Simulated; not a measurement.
The input, for the program:

```yaml
crystal:
  periodic: [false, false, false]
  atoms:
    - {symbol: Br, position_ang: [0.000000, 0.000000, 0.000000]}
    - {symbol: Na, position_ang: [0.000000, 0.000000, 2.790000]}
basis:
  gaussian: {orbitals: aug-cc-pVDZ}
correlation: {active_space: {window: {electrons: 2, orbitals: 2}, places: [1, 2]}}
```

```sh
$ dft run in.yaml --threads 1 --pin off --events-out ev --progress --plain --max-ram 2393MiB
```

Problem. How does this run end?

Solution. Refused. The input was made wrong on purpose (two definitions of the active space), so the run isn't a sound calculation of what was asked.
```
Error: invalid value for `correlation.active_space`: name one of window, places and ras
```

Timing: the run behind this (2 atoms in its input) lasted 0.03 s of wall time on one thread of Intel Xeon Platinum 8581C. The host was shared with other jobs. The program was a development build.
